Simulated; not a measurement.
## CH3NOS, SMILES N=C(O)S: a rigid scan of one bond angle, step by step

Computed with an electronic-structure code, Python API.

Run as a notebook:

```python
from dataclasses import dataclass

import dft as az
from ase import Atoms
```

```python
@dataclass(frozen=True)
class RunConfig:
    basis_set: str = "6-31G*"
    xc: str = "pbe0"
    fmax: float = 0.02
```

```python
opts = RunConfig()
```

```python
atoms = Atoms(["N", "C", "O", "S", "H", "H", "H"], positions=[
    [-0.8958, -0.4292, 0.424],
    [0.2512, -0.002, 0.182],
    [1.1028, -0.1499, 1.1614],
    [0.8352, 0.6997, -1.3177],
    [-1.5133, -0.2181, -0.4358],
    [0.6471, -0.5338, 1.9127],
    [-0.366, 0.5653, -1.9723],
])
```

```python
# start the scan from a relaxed geometry
first = (
    az.Crystal.molecule_from_ase(atoms).calculation()
    .basis(gaussian=opts.basis_set)
    .functional(opts.xc)
    .relax(force_tolerance=opts.fmax, max_steps=80)
)
atoms.positions = first.run(threads=1, backend="cpu").report["positions_ang"]

rows = []
for angle in [85, 95, 105, 115, 125, 140, 160]:
    bent = atoms.copy()
    bent.set_angle(1, 3, 6, angle, indices=[6])
    base = (
        az.Crystal.molecule_from_ase(bent).calculation()
        .basis(gaussian=opts.basis_set)
        .functional(opts.xc)
    )
    rows.append((angle, base.run(threads=1, backend="cpu").report["free_energy_ev"]))
floor = min(e for _, e in rows)
for angle, e in rows:
    print(f"angle C1-S3-H6 = {angle:3d} deg   {1000 * (e - floor):9.1f} meV")
```

    angle C1-S3-H6 =  85 deg        96.1 meV
    angle C1-S3-H6 =  95 deg         0.0 meV
    angle C1-S3-H6 = 105 deg        83.9 meV
    angle C1-S3-H6 = 115 deg       322.2 meV
    angle C1-S3-H6 = 125 deg       691.0 meV
    angle C1-S3-H6 = 140 deg      1426.8 meV
    angle C1-S3-H6 = 160 deg      2486.1 meV

The scan is rigid, and the energies are electronic, in a modest basis. The zero is the lowest point of the grid, which needn't be the minimum. Finished in 32 s on 1 thread of Arm Neoverse V1, on a shared host, peak memory 0.23 GiB.
